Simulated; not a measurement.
Related cells compared by their volume per atom.

Cell A: Li6PS5F (F-43m), 13 atoms in the cell; this is a structure built by hand that this text hasn't matched to a measured one, k-point mesh 6×6×6 on the run's own vectors.
```yaml
crystal:
  lattice:
    - [0.00000, 5.11392, 5.11392]
    - [5.11392, 0.00000, 5.11392]
    - [5.11392, 5.11392, 0.00000]
  atoms:
    - { symbol: P, position: [0.50000, 0.50000, 0.50000] }
    - { symbol: S, position: [0.61631, 0.61631, 0.61631] }
    - { symbol: S, position: [0.15106, 0.61631, 0.61631] }
    - { symbol: S, position: [0.61631, 0.61631, 0.15106] }
    - { symbol: S, position: [0.61631, 0.15106, 0.61631] }
    - { symbol: F, position: [0.00000, 0.00000, 0.00000] }
    - { symbol: S, position: [0.25000, 0.25000, 0.25000] }
    - { symbol: Li, position: [0.02338, 0.47662, 0.02338] }
    - { symbol: Li, position: [0.02338, 0.02338, 0.47662] }
    - { symbol: Li, position: [0.47662, 0.02338, 0.02338] }
    - { symbol: Li, position: [0.47662, 0.47662, 0.02338] }
    - { symbol: Li, position: [0.02338, 0.47662, 0.47662] }
    - { symbol: Li, position: [0.47662, 0.02338, 0.47662] }
```

Cell B: Li6PS5F (F-43m), 13 atoms in the cell; this is a structure built by hand that this text hasn't matched to a measured one, k-point mesh 6×6×6 on the run's own vectors.
```yaml
crystal:
  lattice:
    - [0.00000, 4.90592, 4.90592]
    - [4.90592, 0.00000, 4.90592]
    - [4.90592, 4.90592, 0.00000]
  atoms:
    - { symbol: P, position: [0.50000, 0.50000, 0.50000] }
    - { symbol: S, position: [0.61995, 0.61995, 0.61995] }
    - { symbol: S, position: [0.14014, 0.61995, 0.61995] }
    - { symbol: S, position: [0.61995, 0.61995, 0.14014] }
    - { symbol: S, position: [0.61995, 0.14014, 0.61995] }
    - { symbol: S, position: [0.00000, 0.00000, 0.00000] }
    - { symbol: F, position: [0.25000, 0.25000, 0.25000] }
    - { symbol: Li, position: [0.03251, 0.46749, 0.03251] }
    - { symbol: Li, position: [0.03251, 0.03251, 0.46749] }
    - { symbol: Li, position: [0.46749, 0.03251, 0.03251] }
    - { symbol: Li, position: [0.46749, 0.46749, 0.03251] }
    - { symbol: Li, position: [0.03251, 0.46749, 0.46749] }
    - { symbol: Li, position: [0.46749, 0.03251, 0.46749] }
```

Plane-wave PAW calculations with the program, its default PAW set. Each column's cells are at rest at that level. Cells are local rest points, mostly with their start's symmetry. The meshes named are those of the closing points.

Values (Å³):

```
system    PBE  r2SCAN (own geometry)
------  -----  ---------------------
A       20.58                  20.32
B       18.17                  17.95
```

With PBE the value of A exceeds that of B by 2.41 Å³. With r2SCAN (own geometry) the value of A exceeds that of B by 2.37 Å³.
